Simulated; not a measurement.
Two structures of C2H3ClF2, singlet, reached by relaxing down either side of one saddle point (PBE0-D4/def2-TZVP). Energies are electronic, without zero-point energy. Program: an electronic-structure code. Basis: def2-TZVPP and def2-QZVPP. Cores are frozen in the correlated methods. Extrapolation: Hartree–Fock as exp(−7.88 √X), correlation as X^−2.97. First:

Cl1  (-1.769, -1.098, -0.055)
C2  (-0.440, -0.054, -0.571)
F3  (0.205, -0.626, -1.624)
H4  (-0.885, 0.888, -0.895)
C5  (0.568, 0.145, 0.537)
F6  (-0.003, 0.853, 1.560)
H7  (1.413, 0.715, 0.138)
H8  (0.913, -0.823, 0.910)
(Å)

Second:

Cl1  (-1.290, -2.426, 0.918)
C2  (-0.058, 0.632, -0.770)
F3  (0.320, 0.013, -1.886)
H4  (-1.017, 1.132, -0.829)
C5  (0.724, 0.619, 0.298)
F6  (0.350, 1.246, 1.411)
H7  (1.690, 0.132, 0.351)
H8  (-0.719, -1.348, 0.508)
(Å)

**Question.** Which bonds change from the first to the second?

**Answer.** C₂H₃ClF₂ (FCC(F)Cl) → C₂H₂F₂ (FC=CF) + HCl; bonds formed: Cl1–H8; bonds broken: Cl1–C2, C5–H8.

**Question.** Give the saddle point's structure and its height above each. (An estimate is asked for; the value comes from the calculation.)

**Answer.** By the calculation: 289.0 kJ/mol above the first and 196.7 kJ/mol above the second (CCSD(T) at an estimated basis limit (MP2 extrapolated from triple and quadruple zeta, plus CCSD(T) − MP2 in triple zeta)).
```json
{"atom": "Cl1", "x (Å)": "-1.3921", "y (Å)": "-1.7623", "z (Å)": "0.2962"}
{"atom": "C2", "x (Å)": "-0.2201", "y (Å)": "0.3356", "z (Å)": "-0.6818"}
{"atom": "F3", "x (Å)": "0.1991", "y (Å)": "-0.1831", "z (Å)": "-1.7811"}
{"atom": "H4", "x (Å)": "-1.1967", "y (Å)": "0.8062", "z (Å)": "-0.7154"}
{"atom": "C5", "x (Å)": "0.6075", "y (Å)": "0.2951", "z (Å)": "0.4507"}
{"atom": "F6", "x (Å)": "0.2944", "y (Å)": "1.1767", "z (Å)": "1.4255"}
{"atom": "H7", "x (Å)": "1.6749", "y (Å)": "0.1394", "z (Å)": "0.3093"}
{"atom": "H8", "x (Å)": "0.0330", "y (Å)": "-0.8076", "z (Å)": "0.6968"}
```

The T1 diagnostic stays at or below 0.022.

For scale, one of the runs: CCSD(T)/def2-TZVPP, 208 basis functions (an equivalent command: `dft run in.yaml --threads 4`). The run took 86 s on 4 CPU threads (shared host), with 3 GiB of host memory at its peak.
